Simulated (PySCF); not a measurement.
Lewis adducts of Al(CH3)3. Isolated molecules, 0 K electronic values unless said otherwise. One relaxed conformer stands for each flexible species; it need not be the lowest. Strings in code marks are SMILES.

The numbers are results of PBE-D3(BJ)/def2-TZVP // PBE0-D3(BJ)/def2-SVP in PySCF 2.14.0, not measurements. All candidates: neutral, multiplicity 1. 

```yaml
dipole_moment: 5.69 D
HOMO: -5.56 eV
LUMO: -2.35 eV
```

Problem. Identify which member has these values.
(A) [Al(CH3)3(CO)]
(B) [Al(CH3)3(NCH)]
(C) [Al(CH3)3(CH3CN)]
(D) `CC#N`

Solution. B, [Al(CH3)3(NCH)]. The others give [Al(CH3)3(CH3CN)]: 7.60 D, -5.30 eV, -1.72 eV; `CC#N`: 3.95 D, -8.07 eV, -0.27 eV; [Al(CH3)3(CO)]: 1.48 D, -6.14 eV, -2.98 eV
